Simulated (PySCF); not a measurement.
# triplet SOF2 at 6 levels

Aim: a comparison of 6 runs (UB3LYP/6-31G*, U-wB97X/aug-cc-pVDZ, UB2PLYP/aug-cc-pVDZ, UBHLYP/aug-cc-pVDZ, UCAM-B3LYP/aug-cc-pVDZ, USCS-MP2/aug-cc-pVDZ) of triplet SOF2. The job is set up through a Python script.

The calculation is run with PySCF 2.14.0.

1 further run of the same task is left out (set aside as unsound or not needed). Runs told in other sessions of the task aren't counted.

## Step 1: Starting point

The species is SOF2 (4 atoms), meant as a triplet with charge 0. As SMILES of the parent species, `O=S(F)F`. The coordinates come from a PBE0-D4/def2-TZVP relaxation. That shape belongs to the parent species and isn't relaxed for this state.

Bond lengths: O1–S2 1.419 Å, S2–F3 1.588 Å, S2–F4 1.588 Å. Angles: O1–S2–F3 106.5°, O1–S2–F4 106.4°, F3–S2–F4 93.0°.

## Step 2: A single-point energy at UB3LYP/6-31G(d) (spherical functions) (run 1)

The input, input.py:

```python
from pyscf import gto, dft

system = gto.Mole()
system.atom = '''
O        0.932400       0.066600      -1.017800
S       -0.151300      -0.426200      -0.245700
F       -1.124400       0.804200       0.000400
F        0.343300      -0.444600       1.263100
'''
system.basis = '6-31g*'
system.verbose = 3
system.spin = 2
system.max_memory = 1860
system.charge = 0
system.build()

ks = dft.UKS(system)
ks.xc = 'b3lyp'
ks.grids.level = 5
ks.conv_tol = 1e-10
ks.kernel()
if not ks.converged:
    ks = ks.newton().run(ks.mo_coeff, ks.mo_occ)

e_tot = ks.e_tot
print('E = %.10f Eh' % e_tot)
```

The run is started by

```
$ OMP_NUM_THREADS=1 python input.py
```

The log of the run:

```text
WARN: HOMO -0.0595534715604389 >= LUMO -0.346030783998967

WARN: HOMO -0.119669161147647 >= LUMO -0.211018361951572

WARN: HOMO -0.122624011519544 >= LUMO -0.257506649570625

WARN: HOMO -0.121753040897246 >= LUMO -0.246314374500826

WARN: HOMO -0.125308546204167 >= LUMO -0.244184865019657

WARN: HOMO -0.123468055523773 >= LUMO -0.241805734926347

WARN: HOMO -0.12298126982526 >= LUMO -0.24113069792458

WARN: HOMO -0.122979646171377 >= LUMO -0.241286267103079

WARN: HOMO -0.122798078570796 >= LUMO -0.241192304227128

WARN: HOMO -0.122802770444521 >= LUMO -0.241229890369167

WARN: HOMO -0.122798609596523 >= LUMO -0.241231092599429

WARN: HOMO -0.122797306711031 >= LUMO -0.24122616312434

WARN: HOMO -0.122797835205273 >= LUMO -0.241226236113954

WARN: HOMO -0.122797557108715 >= LUMO -0.241225319594058

WARN: HOMO -0.122797588745054 >= LUMO -0.241225323586008

converged SCF energy = -672.827595427456  <S^2> = 2.0081941  2S+1 = 3.0054578
E = -672.8275954275 Eh
```

Run time: 18 s. Hardware: 1 thread of Arm Neoverse V1, shared host; peak memory 0.33 GiB.

## Step 3: A single-point energy at U-wB97X/aug-cc-pVDZ (run 2)

The input, calc.py:

```python
from pyscf import gto, dft

mol = gto.M(
    atom='''
O      1.761981     0.125856    -1.923363
S     -0.285916    -0.805401    -0.464306
F     -2.124808     1.519718     0.000756
F      0.648743    -0.840172     2.386913
''',
    basis='aug-cc-pvdz',
    spin=2,
    max_memory=1860,
    verbose=3,
    unit='bohr',
)

mf = dft.UKS(mol)
mf.xc = 'wb97x'
mf.conv_tol = 1e-10
mf.grids.level = 5
mf.kernel()
if not mf.converged:
    mf = mf.newton().run(mf.mo_coeff, mf.mo_occ)

etot = mf.e_tot
print('E(%s) = %.9f' % ('WB97X', etot))
```

The run is started by

```
$ OMP_NUM_THREADS=1 python calc.py
```

The log of the run:

```text
WARN: HOMO -0.0341199932412524 >= LUMO -0.354797107737287

converged SCF energy = -672.820415518799  <S^2> = 2.0120647  2S+1 = 3.0080324
E(WB97X) = -672.820415519
```

Run time: 45 s. Hardware: 1 thread of Arm Neoverse V1, shared host; peak memory 0.49 GiB.

## Step 4: The energy at UB2PLYP/aug-cc-pVDZ (run 3)

The input, job.py:

```python
from pyscf import gto, dft, mp

mol = gto.Mole()
mol.atom = '''
O      1.761981     0.125856    -1.923363
S     -0.285916    -0.805401    -0.464306
F     -2.124808     1.519718     0.000756
F      0.648743    -0.840172     2.386913
'''
mol.basis = 'aug-cc-pvdz'
mol.charge = 0
mol.spin = 2
mol.max_memory = 1860
mol.unit = 'bohr'
mol.verbose = 3
mol.build()

mf = dft.UKS(mol)
mf.xc = '0.53*HF + 0.47*B88, 0.73*LYP'
mf.grids.level = 5
mf.conv_tol = 1e-10
mf.kernel()
if not mf.converged:
    mf = mf.newton().run(mf.mo_coeff, mf.mo_occ)

pt = mp.MP2(mf, frozen=8).run()
energy = mf.e_tot + 0.27 * pt.e_corr
print('PT2 part  %.8f' % (0.27 * pt.e_corr))
print('Final energy', energy)
```

The run is started by

```
$ OMP_NUM_THREADS=1 python job.py
```

The log of the run:

```text
WARN: HOMO -0.0339116163861668 >= LUMO -0.349194184321171

WARN: HOMO -0.251932251938969 >= LUMO -0.257501378873545

WARN: HOMO -0.213738676067696 >= LUMO -0.237250930327696

WARN: HOMO -0.202915869764853 >= LUMO -0.204954413168663

converged SCF energy = -672.320472861306  <S^2> = 2.0252772  2S+1 = 3.0168044
E(UMP2) = -673.225291237125  E_corr = -0.904818375819227
E(SCS-UMP2) = -673.181645187505  E_corr = -0.861172326199362
PT2 part  -0.24430096
Final energy -672.5647738227767
```

It took 38 s on 1 thread of Arm Neoverse V1, shared host; peak memory 0.49 GiB.

Runs 4 to 5 aren't shown in full; the table further down has their settings and results.

## Step 5: A single-point energy at USCS-MP2/aug-cc-pVDZ (run 6)

The input, start.xyz:

```xyz
4
F2OS
O      0.932400     0.066600    -1.017800
S     -0.151300    -0.426200    -0.245700
F     -1.124400     0.804200     0.000400
F      0.343300    -0.444600     1.263100
```

The input, input.py:

```python
from pyscf import gto, scf, mp

mol = gto.Mole()
mol.atom = 'start.xyz'
mol.basis = 'aug-cc-pvdz'
mol.max_memory = 1860
mol.spin = 2
mol.verbose = 3
mol.charge = 0
mol.build()

mf = scf.UHF(mol)
mf.conv_tol = 1e-10
mf.kernel()
if not mf.converged:
    mf = mf.newton().run(mf.mo_coeff, mf.mo_occ)

pt = mp.MP2(mf, frozen=8).run()
e_final = mf.e_tot + 1.2 * pt.e_corr_os + pt.e_corr_ss / 3
print(f'total energy: {e_final:.8f} hartree')
```

The run is started by

```
$ OMP_NUM_THREADS=1 python input.py
```

The log of the run:

```text
WARN: HOMO 0.0119500889397059 >= LUMO -0.353340805234299

converged SCF energy = -671.046984569034  <S^2> = 2.057015  2S+1 = 3.0377722
E(UMP2) = -671.769586976767  E_corr = -0.722602407733133
E(SCS-UMP2) = -671.738049689862  E_corr = -0.691065120827948
total energy: -671.73804969 hartree
```

It took 5.4 s on 1 thread of Arm Neoverse V1, shared host; peak memory 0.25 GiB.

## Step 6: The series

```csv
run,level,frozen core orbitals,integration grid,energy (Eh),dipole moment (D) of the reference,HOMO energy (eV),⟨S²⟩,wall time
1,UB3LYP/6-31G* (spherical functions),–,5,-672.827595,1.20,-3.34,2.008,18 s
2,U-wB97X/aug-cc-pVDZ,–,5,-672.820416,1.03,-6.56,2.012,45 s
3,UB2PLYP/aug-cc-pVDZ,8,5,-672.564774,0.91,-5.49,2.025,38 s
4,UBHLYP/aug-cc-pVDZ,–,5,-672.770287,0.93,-5.51,2.023,35 s
5,UCAM-B3LYP/aug-cc-pVDZ,–,5,-672.834712,1.00,-5.64,2.012,46 s
6,USCS-MP2/aug-cc-pVDZ,8,–,-671.738050,0.66,-7.50,2.057,5.4 s
```

## Step 7: Outcome

| quantity | value |
| --- | --- |
| run 6: total energy | -671.73805 Eh |
| run 6: dipole moment (Hartree–Fock density) | 0.66 D |
| run 6: HOMO energy (Hartree–Fock orbitals) (highest over α and β) | -7.50 eV |
| run 6: LUMO energy (Hartree–Fock orbitals) (lowest over α and β) | -1.82 eV |
| run 6: correlation energy (8 core orbitals frozen) | -691.1 mEh |
| run 6: ⟨S²⟩ of the reference determinant | 2.057 |

**Reading.** Over runs 1, 2, 3, 4, 5 the dipole moment (its size) runs from 0.91 D (UB2PLYP/aug-cc-pVDZ) to 1.20 D (UB3LYP/6-31G*). The two ends differ in method and basis. A double hybrid's value is that of its SCF part. Totals of different functionals can't be ranked against each other. All runs together took 3.1 min, the longest 46 s.
